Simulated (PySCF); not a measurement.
**Frontier orbitals and the lowest excitations**

C4H9OP.
Cartesian coordinates in Å at the GFN2-xTB level; atoms count from 1:
```
atom  x, y, z in Å
O1     1.9115   -1.5369    0.5550
C2     2.0782   -0.1474    0.4415
P3     0.5461    0.7684    1.0203
C4    -0.5450    0.3566   -0.3964
C5    -1.5799   -0.7188   -0.2117
C6    -2.0040    0.7073   -0.3135
H7     1.7460   -1.7594    1.4785
H8     2.2639    0.0530   -0.6177
H9     2.9430    0.2041    1.0247
H10    0.9818    2.0019    0.5165
H11   -0.0685    0.4232   -1.3699
H12   -1.6504   -1.1982    0.7540
H13   -1.7727   -1.3831   -1.0403
H14   -2.4946    1.0423   -1.2152
H15   -2.3596    1.1950    0.5825
```

Method: PySCF 2.14.0, density-fitted response routines, TDDFT B3LYP/def2-SVPD, vertical, gas phase, core orbitals frozen in the response.

Kohn–Sham orbitals with the atoms that hold most of them (Löwdin shares over 4%, at most four atoms; ? is withheld):

```csv
orbital,ε (eV),atoms
LUMO+2,0.79,"O1 18%, H8 12%, H11 11%, H7 9%"
LUMO+1,0.48,"P3 26%, C6 12%, C4 12%, H10 9%"
LUMO,-0.01,?
HOMO,?,?
HOMO-1,-7.46,"O1 36%, P3 17%, C2 13%, C4 9%"
HOMO-2,-8.19,"C5 33%, C4 25%, C6 13%, P3 8%"
HOMO-3,-8.58,"C6 29%, C4 22%, O1 19%, C5 13%"
```

Task: Which atoms hold the HOMO, and with what shares?

Result: P3 (bonded to 2 C and H) 55%; C2 (bonded to O, P and 2 H) 14%; C4 (bonded to 2 C, P and H) 9%; O1 (bonded to C and H) 7%. By element: phosphorus 55%, carbon 23% or more, oxygen 7%.

Task: Which atoms hold the LUMO, and with what shares?

Result: P3 (bonded to 2 C and H) 23%; O1 (bonded to C and H) 19%; C2 (bonded to O, P and 2 H) 16%; H7 (bonded to O) 13%.

Task: What is the HOMO energy, and the HOMO–LUMO gap?

Result: ε(HOMO) = -6.87 eV; the gap is 6.86 eV (0.2520 hartree).

Task: The HOMO–LUMO gap is 6.86 eV. Where does the response calculation put the lowest singlet, and from which orbitals?

Result: S1 is at 6.04 eV (f = 0.036), 0.82 eV below the gap, made of HOMO→LUMO (91%). 

Task: Give energy, strength and leading configuration of S1, S2, S3, S5 and S8, and follow the Löwdin shares of the leading atoms from the occupied to the empty orbital.

Result: 
- S1 (6.04 eV, f 0.036), HOMO→LUMO (91%): P3 55% → 23%, C2 14% → 16%, O1 7% → 19%
- S2 (6.39 eV, f 0.029), HOMO-1→LUMO (87%): O1 36% → 19%, P3 17% → 23%
- S3 (6.54 eV, f 0.082), HOMO→LUMO+1 (87%): P3 55% → 26%, C2 14% → at most 10%, C6 at most 8% → 12%
- S5 (7.05 eV, f 0.0044), HOMO-1→LUMO+1 (77%): O1 36% → at most 10%, P3 17% → 26%, C6 at most 9% → 12%
- S8 (7.34 eV, f 0.014), HOMO-2→LUMO (78%): C5 33% → at most 14%, C4 25% → at most 14%, P3 8% → 23%, O1 at most 9% → 19%

The run took 34 s of wall time (grids of density and orbitals included) on one thread of an Arm Neoverse V2, shared host, and the process peaked at 0.79 GiB of memory.

One conformer stands for the species.
